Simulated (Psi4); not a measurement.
# C2H4Cl (SMILES C[CH]Cl): a first try and a second

Aim: the energy of C2H4Cl at UHF/cc-pVTZ-DK (sfX2C, density fitting).

The results are computed with Psi4 1.11.

## (1) The system as given

The species is C2H4Cl (7 atoms), meant as a doublet with charge 0. As SMILES, `C[CH]Cl`. The shape is that of a GFN2-xTB optimisation.

Bond lengths: C1–C2 1.475 Å, C2–Cl3 1.697 Å, C1–H4 1.088 Å, C1–H5 1.098 Å, C1–H6 1.089 Å, C2–H7 1.075 Å. Angles: C1–C2–Cl3 119.4°, C1–C2–H7 122.2°, Cl3–C2–H7 115.5°, C2–C1–H4 109.7°, C2–C1–H5 112.1°, C2–C1–H6 110.8°, H4–C1–H5 107.7°, H4–C1–H6 109.4°, H5–C1–H6 107.2°.

## (2) Try one

job.py

```python
import psi4

psi4.set_memory('1600 MB')
psi4.set_num_threads(1)
psi4.core.set_output_file('c2h4cl.out', False)

geom = psi4.geometry("""
0 2
C     -0.533830     0.394970    -0.116320
C      0.502730    -0.635300     0.086250
Cl     1.766560    -0.343370     1.180450
H     -1.409210    -0.053070    -0.581990
H     -0.187200     1.205590    -0.770050
H     -0.820800     0.847010     0.832120
H      0.681750    -1.415820    -0.630460
units angstrom
symmetry c1
""")

psi4.set_options({
    'reference': 'uhf',
    'maxiter': 6,
    'relativistic': 'x2c',
})

E, wfn = psi4.energy("hf/cc-pVTZ-DK", return_wfn=True)
print(f'hf/cc-pVTZ-DK energy: {E:.10f} Eh')
```

The run is started by

```console
$ python job.py
```

c2h4cl.out:

```text
Relativistic analytic gradients are not implemented yet, re-routing to finite differences.

   => Loading Basis Set <=

    Name: CC-PVTZ-DK
    Role: ORBITAL
    Keyword: BASIS

         ---------------------------------------------------------
                                   SCF
                              UHF Reference
                        1 Threads,   1525 MiB Core
         ---------------------------------------------------------

  ==> Geometry <==

    Molecular point group: c1
    Full point group: C1

    Geometry (in Angstrom), charge = 0, multiplicity = 2:

[... 97 lines left out ...]
    WARNING: The X2C and Dirac Hamiltonians have substatially different eigenvalues!
[... 2 lines left out ...]
  Minimum eigenvalue in the overlap matrix is 1.0397782877E-03.
  Reciprocal condition number of the overlap matrix is 1.4807817559E-04.
    Using symmetric orthogonalization.

  ==> Pre-Iterations <==

  SCF Guess: Superposition of Atomic Densities via on-the-fly atomic UHF (no occupation information).

   -------------------------
    Irrep   Nso     Nmo
   -------------------------
     A        150     150
   -------------------------
    Total     150     150
   -------------------------

  ==> Iterations <==

                           Total Energy        Delta E     RMS |[F,P]|

   @DF-UHF iter SAD:  -538.54931985644942   -5.38549e+02   0.00000e+00
   @DF-UHF iter   1:  -538.91970819916128   -3.70388e-01   2.32218e-03 ADIIS/DIIS
   @DF-UHF iter   2:  -538.99064308932111   -7.09349e-02   9.98510e-04 ADIIS/DIIS
   @DF-UHF iter   3:  -539.00399582286593   -1.33527e-02   2.98936e-04 ADIIS/DIIS
   @DF-UHF iter   4:  -539.00688216975402   -2.88635e-03   1.14967e-04 ADIIS/DIIS
   @DF-UHF iter   5:  -539.00730758558063   -4.25416e-04   5.35146e-05 DIIS
   @DF-UHF iter   6:  -539.00743674175317   -1.29156e-04   2.33461e-05 DIIS

PsiException: Could not converge SCF iterations in 6 iterations.

  Failed to converge.
```

The script printed:

```text
Traceback (most recent call last):
  File "job.py", line 26, in <module>
    E, wfn = psi4.energy("hf/cc-pVTZ-DK", return_wfn=True)
psi4.driver.p4util.exceptions.SCFConvergenceError: Could not converge SCF iterations in 6 iterations.
```

Wall time 2.3 s (1 thread of INTEL XEON PLATINUM 8581C at 2.30GHz (Emerald Rapids), shared host); peak memory 0.36 GiB.

## (3) Diagnosis

The run stopped without converging.

The log says `psi4.driver.p4util.exceptions.SCFConvergenceError: Could not converge SCF iterations in 6 iterations.`. The cause is that the iteration cap is too low for convergence. To mend it: SCF iteration cap at its default in place of 6.

## (4) The mended input

c2h4cl.py

```python
import psi4

psi4.set_memory(1600000000)
psi4.set_num_threads(1)
psi4.set_output_file('output.dat', False)

geom = psi4.geometry("""
0 2
C     -0.533830     0.394970    -0.116320
C      0.502730    -0.635300     0.086250
Cl     1.766560    -0.343370     1.180450
H     -1.409210    -0.053070    -0.581990
H     -0.187200     1.205590    -0.770050
H     -0.820800     0.847010     0.832120
H      0.681750    -1.415820    -0.630460
units angstrom
symmetry c1
""")

psi4.set_options(dict(reference='uhf', relativistic='x2c'))

result, w = psi4.energy('scf/cc-pVTZ-DK', return_wfn=True)
print('E =', round(result, 9))
```

The run is started by

```console
$ python c2h4cl.py
```

output.dat:

```text
[...]
  Running in c1 symmetry.
[...]
  Nuclear repulsion =   95.703095258200037
[...]
  Multiplicity = 2
[...]
  Nalpha       = 17
  Nbeta        = 16
[...]
    Number of basis functions: 150
[...]
    WARNING: The X2C and Dirac Hamiltonians have substatially different eigenvalues!
             This is probably caused by the recontraction of the basis set.
[...]
   @DF-UHF iter   1:  -538.91970819916128   -3.70388e-01   2.32218e-03 ADIIS/DIIS
[...]
   @DF-UHF iter  10:  -539.00746461568451   -9.09414e-08   5.57469e-07 DIIS
[...]
   @S^2 Observed:                7.665665210E-01
[...]
    Orbital Energies [Eh]
    ---------------------
    Alpha Occupied:
       1A   -105.209912     2A    -11.295587     3A    -11.237812
       4A    -10.627673     5A     -8.029553     6A     -8.027737
       7A     -8.027333     8A     -1.170397     9A     -1.011876
      10A     -0.830886    11A     -0.641935    12A     -0.611645
      13A     -0.582190    14A     -0.529042    15A     -0.505914
      16A     -0.443604    17A     -0.342125
    Alpha Virtual:
      18A      0.143370    19A      0.169915    20A      0.203374
      21A      0.215362    22A      0.234055    23A      0.298196
      24A      0.369681    25A      0.388863    26A      0.410589
[...]
  @DF-UHF Final Energy:  -539.00746461568451
   => Energetics <=
    Nuclear Repulsion Energy =             95.7030952582000367
    One-Electron Energy =                -931.7439879798583888
    Two-Electron Energy =                 297.0334281059738260
    Total Energy =                       -539.0074646156845120
  UHF NO Occupations:
  HONO-2 :   15  A 1.9982299
  HONO-1 :   16  A 1.9960964
[...]
 Multipole Moments:
 ------------------------------------------------------------------------------------
     Multipole            Electronic (a.u.)      Nuclear  (a.u.)        Total (a.u.)
 ------------------------------------------------------------------------------------
 L = 1.  Multiply by 2.5417464519 to convert [e a0] to [Debye]
 Dipole X            :          5.4430018           -5.9279312           -0.4849294
 Dipole Y            :         -1.4857922            1.5050472            0.0192549
 Dipole Z            :          3.4796084           -3.9478587           -0.4682502
 Magnitude           :                                                    0.6743779
[...]
```

Standard output:

```text
E = -539.007464616
```

Run time: 2.5 s. Hardware: 1 thread of INTEL XEON PLATINUM 8581C at 2.30GHz (Emerald Rapids), shared host; peak memory 0.36 GiB.

## (5) Outcome

Level: UHF/cc-pVTZ-DK (sfX2C, density fitting).

| quantity | value |
| --- | --- |
| total energy | -539.00746 Eh |
| dipole moment | 1.71 D |
| HOMO energy (highest over α and β) | -9.31 eV |
| LUMO energy (lowest over α and β) | 3.33 eV |
| ⟨S²⟩ | 0.767 |
